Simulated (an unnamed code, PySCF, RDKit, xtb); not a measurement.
# CH5LiSi: a search for the lowest isomer, part 2 of 2

Given the formula CH5LiSi and nothing else, which arrangement of the atoms is the most stable in the gas at 298.15 K, and what are its properties?

xtb, the unnamed code and PySCF; isolated molecules. Earlier steps stand in the parts before.

### Step 13. Density, orbitals and dipole (PBE0/def2-TZVPD)

input.yaml

```yaml
crystal:
  periodic: [false, false, false]
  atoms:
    - {symbol: C, position_ang: [-0.849056, -1.716136, -0.156594]}
    - {symbol: Li, position_ang: [-2.720081, -0.674996, 2.999348]}
    - {symbol: Si, position_ang: [-2.353601, -0.732866, 0.539892]}
    - {symbol: H, position_ang: [-2.219384, 0.646088, -0.062644]}
    - {symbol: H, position_ang: [-3.544983, -1.274538, -0.214938]}
    - {symbol: H, position_ang: [-0.907708, -2.774587, 0.124588]}
    - {symbol: H, position_ang: [0.094707, -1.322589, 0.239944]}
    - {symbol: H, position_ang: [-0.801510, -1.662068, -1.250465]}
basis:
  gaussian:
    orbitals: def2-TZVPD
hamiltonian:
  xc: pbe0
output:
  forces: true
  orbitals: {seedname: orbitals}
```

Started as:

```console
$ dft run input.yaml --threads 1 --pin off --max-ram 2610MiB --events-out events.jsonl --progress --plain --runs-dir runs
```

The log of the run (excerpt; [...] marks lines left out):

```text
Warning: RAYON_NUM_THREADS=1 ignored (pool sized by the plan → 1); use --threads N
Functional definition: PBE0
  name "PBE0"
[...]
890 factors; their error is unknown
[...]
mean field -9195.74900778 eV, -337.9375429333 hartree, gradient 2.2e-5 eV, S^2 0.000000; 0 other end points of the search recorded, 0 dependent functions left out
[...]
reference -9195.74905504 eV, -337.9375446703 hartree; 14, 14 occupied and 128, 128 virtual orbitals, 890 factors
[...]
Atom 3 at    -2.219384     0.646088    -0.062644 Å, force     0.003686    -0.039571    -0.000424 eV/Å
Atom 4 at    -3.544983    -1.274538    -0.214938 Å, force     0.038108     0.010454     0.003509 eV/Å
Atom 5 at    -0.907708    -2.774587     0.124588 Å, force    -0.012022     0.116402    -0.013645 eV/Å
Atom 6 at     0.094707    -1.322589     0.239944 Å, force    -0.111588    -0.027820    -0.025085 eV/Å
Atom 7 at    -0.801510    -1.662068    -1.250465 Å, force    -0.019626     0.004908     0.109106 eV/Å
Dipole moment:    -0.145823    -0.008916     1.381345 e Å
```

Wall time 4.8 s (1 thread of Arm Neoverse V1, shared host).

### Step 14. Frequencies after a tight-binding relaxation (GFN2-xTB)

start.xyz

```xyz
8
c090a
C     -0.849056    -1.716136    -0.156594
Li    -2.720081    -0.674996     2.999348
Si    -2.353601    -0.732866     0.539892
H     -2.219384     0.646088    -0.062644
H     -3.544983    -1.274538    -0.214938
H     -0.907708    -2.774587     0.124588
H      0.094707    -1.322589     0.239944
H     -0.801510    -1.662068    -1.250465
```

Started as:

```console
$ xtb start.xyz --gfn 2 --ohess tight
```

The log of the run (excerpt; [...] marks lines left out):

```text
[...]
         ::                     SUMMARY                     ::
         :::::::::::::::::::::::::::::::::::::::::::::::::::::
         :: total energy              -6.637754089279 Eh    ::
         :: gradient norm              0.000074542155 Eh/a0 ::
         :: HOMO-LUMO gap              2.716514682089 eV    ::
         ::.................................................::
         :: SCC energy                -6.720302398725 Eh    ::
         :: -> isotropic ES            0.023129636360 Eh    ::
         :: -> anisotropic ES          0.004131994551 Eh    ::
         :: -> anisotropic XC         -0.007542083686 Eh    ::
         :: -> dispersion             -0.003572163191 Eh    ::
         :: repulsion energy           0.082548309446 Eh    ::
         :: add. restraining           0.000000000000 Eh    ::
         :: total charge               0.000000000000 e     ::
         :::::::::::::::::::::::::::::::::::::::::::::::::::::
[...]
          | TOTAL ENERGY               -6.637754089279 Eh   |
          | TOTAL ENTHALPY             -6.579413333551 Eh   |
          | TOTAL FREE ENERGY          -6.613692786448 Eh   |
          | GRADIENT NORM               0.000074543716 Eh/α |
[...]
```

### Step 15. Electronic excitations (TD-B3LYP/def2-SVPD)

An in-house driver calls PySCF's response routines at TD-B3LYP/def2-SVPD; it has no typed input.

The log of the run:

```text
coarse grid: 6888 points
cycle   1  E = -337.9315432160  dE = -1.592e-01  |g| = 3.578e-01  |ddm| = 2.969e+00
cycle   2  E = -337.9023884686  dE =  2.915e-02  |g| = 4.820e-01  |ddm| = 1.288e+00
cycle   3  E = -337.9758322265  dE = -7.344e-02  |g| = 2.957e-02  |ddm| = 5.939e-01
cycle   4  E = -337.9761434276  dE = -3.112e-04  |g| = 1.236e-02  |ddm| = 9.146e-02
cycle   5  E = -337.9762145085  dE = -7.108e-05  |g| = 2.516e-03  |ddm| = 3.461e-02
cycle   6  E = -337.9762165996  dE = -2.091e-06  |g| = 4.647e-04  |ddm| = 5.963e-03
final grid: 60848 points
cycle   7  E = -338.0176106415  dE = -1.338e-05  |g| = 2.724e-03  |ddm| = 4.838e-02
cycle   8  E = -338.0176089918  dE =  1.650e-06  |g| = 3.656e-03  |ddm| = 6.904e-03
cycle   9  E = -338.0176126631  dE = -3.671e-06  |g| = 1.448e-04  |ddm| = 3.719e-03
cycle  10  E = -338.0176126716  dE = -8.483e-09  |g| = 4.920e-05  |ddm| = 4.225e-04
cycle  11  E = -338.0176126725  dE = -9.323e-10  |g| = 1.333e-05  |ddm| = 1.472e-04
converged SCF energy = -338.0176126725

Static polarisability (au): isotropic 80.443, principal 68.063 75.168 98.100

Singlet excitations
state   eV       nm        f      main configurations
  1   2.6933    460.3   0.14730   H->L 0.99
  2   3.5871    345.6   0.13137   H->L+1 0.99
  3   3.6799    336.9   0.12943   H->L+2 0.99
  4   4.7765    259.6   0.01203   H->L+3 0.98
  5   5.1528    240.6   0.00599   H-1->L 0.99
  6   5.1835    239.2   0.00676   H-2->L 0.99
  7   5.5165    224.8   0.02136   H->L+4 0.98
  8   5.7587    215.3   0.01342   H->L+5 0.88, H->L+7 0.08

Triplet excitations (Tamm-Dancoff, eV): 2.2854 3.0465 3.1456
```

The roots found:

| excited state | energy (eV) | strength |
| --- | --- | --- |
| 1 | 2.693 | 0.1473 |
| 2 | 3.587 | 0.1314 |
| 3 | 3.680 | 0.1294 |
| 4 | 4.777 | 0.0120 |
| 5 | 5.153 | 0.0060 |
| 6 | 5.184 | 0.0068 |
| 7 | 5.516 | 0.0214 |
| 8 | 5.759 | 0.0134 |

### Step 16. NMR shieldings (GIAO PBE0/pcSseg-1)

An in-house driver calls PySCF's response routines at GIAO PBE0/pcSseg-1; it has no typed input.

The log of the run:

```text
coarse grid: 6888 points
cycle   1  E = -337.8494547524  dE = -1.612e-01  |g| = 3.296e-01  |ddm| = 2.220e+00
cycle   2  E = -337.8388830598  dE =  1.057e-02  |g| = 3.966e-01  |ddm| = 8.350e-01
cycle   3  E = -337.8855463699  dE = -4.666e-02  |g| = 2.665e-02  |ddm| = 4.076e-01
cycle   4  E = -337.8857652876  dE = -2.189e-04  |g| = 1.030e-02  |ddm| = 5.138e-02
cycle   5  E = -337.8858043797  dE = -3.909e-05  |g| = 2.578e-03  |ddm| = 1.870e-02
cycle   6  E = -337.8858057020  dE = -1.322e-06  |g| = 3.090e-04  |ddm| = 3.171e-03
final grid: 60848 points
cycle   7  E = -337.8944868184  dE = -1.045e-05  |g| = 4.374e-03  |ddm| = 1.174e-02
cycle   8  E = -337.8944836800  dE =  3.138e-06  |g| = 5.526e-03  |ddm| = 7.738e-03
cycle   9  E = -337.8944917867  dE = -8.107e-06  |g| = 1.325e-04  |ddm| = 4.492e-03
cycle  10  E = -337.8944917910  dE = -4.217e-09  |g| = 2.871e-05  |ddm| = 2.284e-04
cycle  11  E = -337.8944917912  dE = -2.824e-10  |g| = 1.285e-05  |ddm| = 6.562e-05
converged SCF energy = -337.8944917912

GIAO shielding tensors (ppm)
atom      isotropic    diamagn.    paramagn.     s11        s22        s33       span
  0 C      192.083     250.910     -58.827    183.042    192.643    200.563     17.522
  1 Li      90.555      98.890      -8.335     83.522     84.271    103.873     20.350
  2 Si     459.187     878.145    -418.958    423.798    433.567    520.197     96.399
  3 H       27.896      28.418      -0.522     24.630     26.535     32.522      7.892
  4 H       27.896      27.932      -0.035     24.630     26.535     32.522      7.892
  5 H       31.643      29.294       2.349     27.295     29.153     38.480     11.185
  6 H       31.643      32.094      -0.451     27.294     29.153     38.480     11.186
  7 H       30.729      30.683       0.046     25.400     28.509     38.277     12.877
```

Isotropic shieldings, averaged over atoms that the bond graph makes equivalent (absolute, not shifts):

| atoms | shielding (ppm) |
| --- | --- |
| C1 | 192.1 |
| Li2 | 90.6 |
| Si3 | 459.2 |
| H4, H5 | 27.90 |
| H6, H7, H8 | 31.34 |

### Step 17. The cation at the same geometry (PBE0/def2-TZVPD)

Changes to input.yaml since step 13:

```diff
@@ -1 +1,4 @@
+basis:
+  gaussian:
+    orbitals: def2-TZVPD
 crystal:
@@ -11,9 +14,7 @@
     - {symbol: H, position_ang: [-0.801510, -1.662068, -1.250465]}
-basis:
-  gaussian:
-    orbitals: def2-TZVPD
+total_charge: 1
+magnetization:
+  spin_polarized: true
+  initial_magnetization: 1
 hamiltonian:
-  xc: pbe0
-output:
-  forces: true
-  orbitals: {seedname: orbitals}
+  xc: {name: PBE0}
```

Started as:

```console
$ dft run input.yaml --threads 1 --pin off --max-ram 2610MiB --events-out events.jsonl --progress --plain --runs-dir runs
```

The log of the run (excerpt; [...] marks lines left out):

```text
Warning: RAYON_NUM_THREADS=1 ignored (pool sized by the plan → 1); use --threads N
[... 2 set-up lines as earlier in the session ...]
[...]
890 factors; their error is unknown
[...]
mean field -9188.59149038 eV, -337.6745090203 hartree, gradient 7.4e-5 eV, S^2 0.752460; 0 other end points of the search recorded, 0 dependent functions left out
reference -9188.59152816 eV, -337.6745104088 hartree; 14, 13 occupied and 128, 129 virtual orbitals, 890 factors
Total energy: -9188.59152816 eV, -337.6745104088 hartree
```

It took 6.3 s on 1 thread of Arm Neoverse V1, shared host.

Difference from the parent: 7.16 eV.

### Step 18. The anion at the same geometry (PBE0/def2-TZVPD)

Changes to input.yaml since step 17:

```diff
@@ -14,3 +14,6 @@
     - {symbol: H, position_ang: [-0.801510, -1.662068, -1.250465]}
-total_charge: 1
+scf:
+  lower_state_search: off
+hamiltonian:
+  xc: pbe0
 magnetization:
@@ -18,3 +21,2 @@
   initial_magnetization: 1
-hamiltonian:
-  xc: {name: PBE0}
+total_charge: -1
```

Started as:

```console
$ dft run input.yaml --threads 1 --pin off --max-ram 2610MiB --events-out events.jsonl --progress --plain --runs-dir runs
```

The log of the run (excerpt; [...] marks lines left out):

```text
Warning: RAYON_NUM_THREADS=1 ignored (pool sized by the plan → 1); use --threads N
[... 2 set-up lines as earlier in the session ...]
[...]
890 factors; their error is unknown
[...]
mean field -9196.28378444 eV, -337.9571956131 hartree, gradient 5.6e-6 eV, S^2 0.750266; 0 other end points of the search recorded, 0 dependent functions left out
reference -9196.28386207 eV, -337.9571984661 hartree; 15, 14 occupied and 127, 128 virtual orbitals, 890 factors
Total energy: -9196.28386207 eV, -337.9571984661 hartree
Checks for a lower state left out: stability, starts, cluster_reference, orbital_swaps, neighbouring_geometries, increment
```

It took 4.5 s on 1 thread of Arm Neoverse V1, shared host.

Parent less the species with the added electron: 0.53 eV.

### Step 19. The triplet at the same geometry (PBE0/def2-TZVPD)

input.yaml

```yaml
crystal:
  periodic: [false, false, false]
  atoms:
    - symbol: C
      position_ang: [-0.849056, -1.716136, -0.156594]
    - symbol: Li
      position_ang: [-2.720081, -0.674996, 2.999348]
    - symbol: Si
      position_ang: [-2.353601, -0.732866, 0.539892]
    - symbol: H
      position_ang: [-2.219384, 0.646088, -0.062644]
    - symbol: H
      position_ang: [-3.544983, -1.274538, -0.214938]
    - symbol: H
      position_ang: [-0.907708, -2.774587, 0.124588]
    - symbol: H
      position_ang: [0.094707, -1.322589, 0.239944]
    - symbol: H
      position_ang: [-0.801510, -1.662068, -1.250465]
basis:
  gaussian: {orbitals: def2-TZVPD}
magnetization: {spin_polarized: true, initial_magnetization: 2}
hamiltonian: {xc: {name: PBE0}}
```

Started as:

```console
$ dft run input.yaml --threads 1 --pin off --max-ram 2610MiB --events-out events.jsonl --progress --plain --runs-dir runs
```

The log of the run (excerpt; [...] marks lines left out):

```text
Warning: RAYON_NUM_THREADS=1 ignored (pool sized by the plan → 1); use --threads N
[... 2 set-up lines as earlier in the session ...]
[...]
890 factors; their error is unknown
[...]
mean field -9193.17752558 eV, -337.8430427056 hartree, gradient 1.6e-5 eV, S^2 2.002443; 6 other end points of the search recorded, 0 dependent functions left out
reference -9193.17756968 eV, -337.8430443263 hartree; 15, 13 occupied and 127, 129 virtual orbitals, 890 factors
Total energy: -9193.17756968 eV, -337.8430443263 hartree
```

It took 14 s on 1 thread of Arm Neoverse V1, shared host.

It lies 2.57 eV above the singlet.

### Step 20. Stability of the closed-shell solution (PBE0/def2-SVP)

geometry.xyz

```xyz
8
CH5LiSi
C     -0.849056    -1.716136    -0.156594
Li    -2.720081    -0.674996     2.999348
Si    -2.353601    -0.732866     0.539892
H     -2.219384     0.646088    -0.062644
H     -3.544983    -1.274538    -0.214938
H     -0.907708    -2.774587     0.124588
H      0.094707    -1.322589     0.239944
H     -0.801510    -1.662068    -1.250465
```

calc.py

```python
from pyscf import gto, dft

mol = gto.M(
    atom='geometry.xyz',
    max_memory=1860,
    basis='def2-svp',
    verbose=3,
    spin=0,
)

ks = dft.RKS(mol)
ks.xc = 'pbe0'
ks = ks.density_fit(auxbasis='def2-universal-jkfit')
ks.grids.level = 3
ks.max_cycle = 100
ks.kernel()
if not ks.converged:
    ks = ks.newton().run(ks.mo_coeff, ks.mo_occ)

e_tot = ks.e_tot
print(f'total energy: {e_tot:.8f} hartree')
mo_i, mo_e, stable_i, stable_e = ks.stability(internal=True, external=True, return_status=True)
print('stable: internal', stable_i, 'external', stable_e)
```

Started as:

```console
$ OMP_NUM_THREADS=1 python calc.py
```

The log of the run:

```text
converged SCF energy = -337.786295165641
total energy: -337.78629517 hartree
<class 'pyscf.df.df_jk.DFRKS'> wavefunction is stable in the internal stability analysis
<class 'pyscf.df.df_jk.DFRKS'> wavefunction is stable in the real -> complex stability analysis
<class 'pyscf.df.df_jk.DFRKS'> wavefunction is stable in the RHF/RKS -> UHF/UKS stability analysis
stable: internal True external True
```

### Step 21. Outcome

What follows sums up all 2 parts.

```
                                               quantity                                                                    value
                                 lowest structure found                                                 [Li][SiH2]C, singlet, Cs
                                          next finalist                [H]1[Li][CH2][SiH2]1 ‡, singlet, 1.9 kcal/mol higher in G
              share at equilibrium, among the finalists                                                                   93.0 %
                                                 funnel  15 starts, 11 minima at GFN2-xTB, 9 screening runs, 3 relaxed, 3 ranked
harmonic wavenumbers, lowest and highest (B3LYP/6-31G*)                                                        144 and 3111 cm⁻¹
                    rotational constants, same geometry                                              0.6852, 0.2122, 0.1767 cm⁻¹
                        dipole moment (PBE0/def2-TZVPD)                                                                   6.67 D
                          HOMO energy (PBE0/def2-TZVPD)                                                                 -5.20 eV
                          LUMO energy (PBE0/def2-TZVPD)                                                                 -1.41 eV
                        HOMO–LUMO gap (PBE0/def2-TZVPD)                                                                  3.79 eV
                 lowest excitation (TD-B3LYP/def2-SVPD)                                                      2.69 eV (f = 0.147)
    lowest triplet excitation, same level, Tamm-Dancoff                                                                  2.29 eV
                             vertical ionisation energy                                                                  7.16 eV
                             vertical electron affinity                                                                  0.53 eV
                          vertical triplet less singlet                                                                 +2.57 eV
```

**Reading.** The lowest structure found is `[Li][SiH2]C`. Its margin of 1.9 kcal/mol is inside the likely error of CCSD(T)/def2-TZVPP with harmonic terms (about 2 kcal/mol), so the order of the first two is not settled. B3LYP/6-31G*, HF/def2-TZVPP and MP2/def2-TZVPP already put its bonding pattern lowest among the structures in one piece. The search is not exhaustive (a finite list of starts, one conformer a finalist), so a lower isomer can't be ruled out. Patterns outside the rules of the enumeration were met only by chance. Bonds to the alkali or alkaline-earth atom are largely ionic, and its place along soft bends is ill-defined.

‡ marks the bonded skeleton alone, with all bonds drawn single: no Lewis structure was assigned that passes a check against the bond lengths.
